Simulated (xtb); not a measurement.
C2H3O, charge +1, triplet, at a GFN2-xTB geometry of the parent state (a state made from the parent by changing its charge; the spin is typed, not shown lowest); GFN2-xTB run with xtb.

xtb was given this input:
```
$ xtb mol.xyz --gfn 2 --chrg 1 --uhf 2 --json

# file mol.xyz
6

C     -0.98280623    -0.64031730     0.00918186
C      0.00892753     0.45680593     0.00356209
H     -0.51469410    -1.62955370    -0.00565307
H     -1.60234727    -0.53869636     0.89822118
H     -1.62802750    -0.52448715    -0.85962290
O      1.19854263     0.47422569    -0.01367611
```

The log (banner, timings and long lists left out):

```
   ID    Z sym.   atoms
    1    6 C      1, 2
    2    1 H      3-5
    3    8 O      6

           -------------------------------------------------
          |                Calculation Setup                |
           -------------------------------------------------

           -------------------------------------------------
          |                 G F N 2 - x T B                 |
           -------------------------------------------------

          ...................................................
          :                      SETUP                      :
          :.................................................:
          :  # basis functions                  15          :
          :  # atomic orbitals                  15          :
          :  # shells                            9          :
          :  # electrons                        16          :
          :  max. iterations                   250          :
          :  Hamiltonian                  GFN2-xTB          :
          :  restarted?                      false          :
          :  GBSA solvation                  false          :
          :  PC potential                    false          :
          :  electronic temp.          300.0000000     K    :
          :  accuracy                    1.0000000          :
          :  -> integral cutoff          0.2500000E+02      :
          :  -> integral neglect         0.1000000E-07      :
          :  -> SCF convergence          0.1000000E-05 Eh   :
          :  -> wf. convergence          0.1000000E-03 e    :
          :  Broyden damping             0.4000000          :
          :  net charge                          1          :
          :  unpaired electrons                  2          :
          ...................................................

 iter      E             dE          RMSdq      gap      omega  full diag
   1     -9.2568464 -0.925685E+01  0.473E+00    1.50       0.0  T
   2     -9.2551393  0.170702E-02  0.363E+00    1.45       1.0  T
   3     -9.2429124  0.122270E-01  0.204E+00    1.48       1.0  T
   4     -9.2672046 -0.242922E-01  0.436E-01    1.43       1.0  T
   5     -9.2682542 -0.104963E-02  0.160E-01    1.44       1.0  T
   6     -9.2683087 -0.545310E-04  0.470E-02    1.44       1.0  T
   7     -9.2683090 -0.208114E-06  0.848E-03    1.44       4.8  T
   8     -9.2683091 -0.189122E-06  0.257E-03    1.44      15.9  T
   9     -9.2683092 -0.241862E-07  0.109E-03    1.44      37.4  T
[...]
         :: total energy              -9.156261126158 Eh    ::
[...]
      -------------------------------------------------------------
                  HL-Gap            0.0530540 Eh            1.4437 eV
             Fermi-level           -0.6656237 Eh          -18.1125 eV

     #   Z          covCN         q      C6AA      α(0)
     1   6 C        3.752    -0.084    22.164     6.714
     2   6 C        1.834     0.226    25.880     8.219
     3   1 H        0.924     0.279     0.775     1.377
     4   1 H        0.925     0.269     0.808     1.406
     5   1 H        0.925     0.269     0.808     1.406
     6   8 O        0.856     0.042    14.564     5.117

 Mol. C6AA /au·bohr⁶  :        263.736621
 Mol. C8AA /au·bohr⁸  :       6225.804056
 Mol. α(0) /au        :         24.237729

Wiberg/Mayer (AO) data.
largest (>0.10) Wiberg bond orders for each atom

 ---------------------------------------------------------------------------
     #   Z sym  total        # sym  WBO       # sym  WBO       # sym  WBO
 ---------------------------------------------------------------------------
     1   6 C    3.750 --     2 C    1.091     5 H    0.818     4 H    0.818
                             3 H    0.777     6 O    0.247
     2   6 C    3.289 --     6 O    2.074     1 C    1.091
     3   1 H    0.902 --     1 C    0.777
     4   1 H    0.922 --     1 C    0.818
     5   1 H    0.922 --     1 C    0.818
     6   8 O    2.453 --     2 C    2.074     1 C    0.247
 ---------------------------------------------------------------------------

Topologies differ in total number of bonds
Writing topology from bond orders to xtbtopo.mol

molecular dipole:
                 x           y           z       tot (Debye)
 q only:       -1.658      -1.065       0.016
   full:       -1.680      -1.137       0.015       5.156
molecular quadrupole (traceless):
                xx          xy          yy          xz          yz          zz
 q only:        2.825       3.575      -0.077      -0.053      -0.031      -2.748
  q+dip:        3.217       3.619      -0.325      -0.060      -0.032      -2.892
   full:        2.485       3.537      -0.336      -0.039      -0.037      -2.150

           -------------------------------------------------
          | TOTAL ENERGY               -9.156261126158 Eh   |
          | GRADIENT NORM               0.055513578147 Eh/α |
          | HOMO-LUMO GAP               1.443672610680 eV   |
           -------------------------------------------------

normal termination of xtb
```
